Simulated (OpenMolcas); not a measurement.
# RI-MP2/ANO-R2 (sfX2C, RICD fitting) run of C2H3O+ (SMILES CC#[O+])

What is the energy change on altering one bond length of C2H3O+ at RI-MP2/ANO-R2 (sfX2C, RICD fitting)? 

The calculation is run with OpenMolcas 26.06.

## Step 1: Starting point

The species is C2H3O+ (6 atoms), typed as a singlet with charge +1. As SMILES, `CC#[O+]`. The shape is that of a PBE0-D4/def2-TZVP optimisation.

Bond lengths: C1–C2 1.418 Å, C2–O3 1.111 Å, C1–H4 1.098 Å, C1–H5 1.098 Å, C1–H6 1.098 Å. Angles: C1–C2–O3 180.0°, C2–C1–H4 108.3°, C2–C1–H5 108.3°, C2–C1–H6 108.3°, H4–C1–H5 110.6°, H4–C1–H6 110.6°, H5–C1–H6 110.6°.

## Step 2: The energy at RI-MP2/ANO-R2 (sfX2C, RICD fitting)

Contents of coord.xyz:

```xyz
6

C     -0.321600     0.308400    -0.192600
C      0.617700    -0.592600     0.370000
O      1.353900    -1.298000     0.810700
H     -0.073700     0.447100    -1.253200
H     -1.324100    -0.126000    -0.083500
H     -0.252100     1.261200     0.348500
```

Contents of job.inp:

```
>>> EXPORT MOLCAS_PRINT=2

&GATEWAY
  Coord
  coord.xyz
  Basis
  ANO-R2
  Group
  NoSym
  RICD

&SEWARD

&SCF
  Charge
  1
  PrOrbitals
  0

&MBPT2
  Frozen
  3
```

On the command line:

```bash
export MOLCAS_MEM=1860
pymolcas job.inp > job.log
```

Log:

```text
--- Start Module: gateway ---

                                              &GATEWAY

                       available to each process: 1.9 GB of memory, 1 thread

++    Symmetry information:
      ---------------------

                    Character Table for C1

                             E
                    a        1  x, y, xy, Rz, z, xz, Ry, yz, Rx, I
--

++    Basis set information:
      ----------------------

      Basis set label: C.ANO-R...4S4P2D1F.

      Electronic valence basis set:
      ------------------
      Associated Effective Charge   6.000000 au
      Associated Actual Charge      6.000000 au
      Nuclear Model: Finite nucleus - Gaussian distribution
        Gaussian exponent, Xi/bohr**(-2):  6.80775E+08

      Shell  nPrim  nBasis  Cartesian Spherical Contaminant
         s      12       4        X
         p       7       4        X
         d       3       2                 X
         f       2       1                 X

      Basis set label: O.ANO-R...4S4P2D1F.

      Electronic valence basis set:
      ------------------
      Associated Effective Charge   8.000000 au
      Associated Actual Charge      8.000000 au
      Nuclear Model: Finite nucleus - Gaussian distribution
        Gaussian exponent, Xi/bohr**(-2):  5.86314E+08

[... 139 lines left out ...]
      Nuclear repulsion energy =   64.70813514
[... 45 lines left out ...]
++ Convergence information
                                   SCF        iterations: Energy and convergence statistics
[... 19 lines left out ...]
       Convergence after  14 Iterations
[... 3 lines left out ...]
 *                                             SCF/KS-DFT Program, Final results                                             *
 *                                                       Final Results                                                       *
[... 60 lines left out ...]
      Dipole Moment (debye):
[... 22 lines left out ...]
WARNING!
[... 14 lines left out ...]
      Nuclear repulsion energy =   64.70813514
[... 17 lines left out ...]
      symmetry species 1                    -1.822120     -1.350310     -1.067900     -0.960375     -0.954149
                                            -0.954144     -0.844532     -0.844514

      Energies of the active external orbitals

      symmetry species 1                    -0.136077     -0.136074     -0.113915     -0.052716     -0.052713
                                            -0.030300      0.027422      0.043957      0.043968      0.084057
                                             0.084064      0.126992      0.187714      0.222703      0.222715
                                             0.328379      0.350233      0.350256      0.356709      0.438058
[... 21 lines of this table left out ...]
                                             8.818522      8.818574      9.942194     12.448786     15.114639

      ********************************************************************************************************
      *                                               Results                                                *
      ********************************************************************************************************

       SCF energy                           =     -152.2063859752 a.u.
       Second-order correlation energy      =       -0.5385230197 a.u.
       ( Opposite-Spin contribution         =       -0.4076798729 )

       Total energy                         =     -152.7449089949 a.u.

       Reference weight ( Cref**2 )         =        0.86524

::    Total MBPT2 energy                             -152.7449089949

       Zeroth-order energy (E0)             =      -41.3548060812 a.u.

       Shanks-type energy S1(E)             =     -152.7475379407 a.u.

--- Stop Module: mbpt2 /rc=_RC_ALL_IS_WELL_ ---

.##################.
.# Happy landing! #.
.##################.

    Timing: Wall=16.22 User=15.42 System=0.78
```

Run time: 17 s. Hardware: 1 thread of Arm Neoverse V1, shared host; peak memory 0.14 GiB.

## Step 3: The distorted shape, same level

Contents of coord.xyz:

```xyz
6

C      0.680893     0.742797    -0.301699
C      1.620193    -0.158203     0.260901
O      2.356393    -0.863603     0.701601
H      0.928793     0.881497    -1.362299
H     -1.324100    -0.126000    -0.083500
H      0.750393     1.695597     0.239401
```

Contents of job.input:

```
&GATEWAY
  Coord=coord.xyz
  Basis=ANO-R2
  Group=NoSym
  RICD

&SEWARD

&SCF
  Charge=1
  PrOrbitals=0

&MBPT2
  Frozen=3
```

On the command line:

```bash
export MOLCAS_MEM=1860
pymolcas job.input > job.log
```

Log, cut to the lines that bear on the results:

```text
--- Start Module: gateway ---
[...]
       Convergence after  16 Iterations
[...]
      Dipole Moment (debye):
[... 22 lines left out ...]
WARNING!
[... 14 lines left out ...]
      Nuclear repulsion energy =   62.29660169
[...]
       Reference weight ( Cref**2 )         =        0.83996
::    Total MBPT2 energy                             -152.5862047160
[...]
--- Stop Module: mbpt2 /rc=_RC_ALL_IS_WELL_ ---
[...]
```

It took 18 s on 1 thread of Arm Neoverse V1, shared host; peak memory 0.14 GiB.

## Step 4: Outcome

At RI-MP2/ANO-R2 (sfX2C, RICD fitting), 3 core orbitals frozen:

```
                                                         quantity          value
                                        first shape: total energy  -152.74491 Eh
                 first shape: HOMO energy (Hartree–Fock orbitals)      -22.98 eV
                 first shape: LUMO energy (Hartree–Fock orbitals)       -3.70 eV
               first shape: HOMO–LUMO gap (Hartree–Fock orbitals)       19.28 eV
         first shape: correlation energy (3 core orbitals frozen)     -538.5 mEh
                                    distorted shape: total energy  -152.58620 Eh
             distorted shape: HOMO energy (Hartree–Fock orbitals)      -17.60 eV
             distorted shape: LUMO energy (Hartree–Fock orbitals)       -7.21 eV
           distorted shape: HOMO–LUMO gap (Hartree–Fock orbitals)       10.39 eV
     distorted shape: correlation energy (3 core orbitals frozen)     -559.4 mEh
energy change with the C1–H5 bond stretched from 1.098 to 2.196 Å       4.319 eV
```

One bond (distorted shape) is far stretched, which a spin-restricted single reference describes badly; perturbation theory on it can break down and give far too much correlation. With the C1–H5 bond stretched from 1.098 to 2.196 Å the energy rises by 4.32 eV (417 kJ/mol). The first shape isn't relaxed at this level, so the change isn't measured from a minimum. A restricted reference can't describe the breaking bond well at this length.
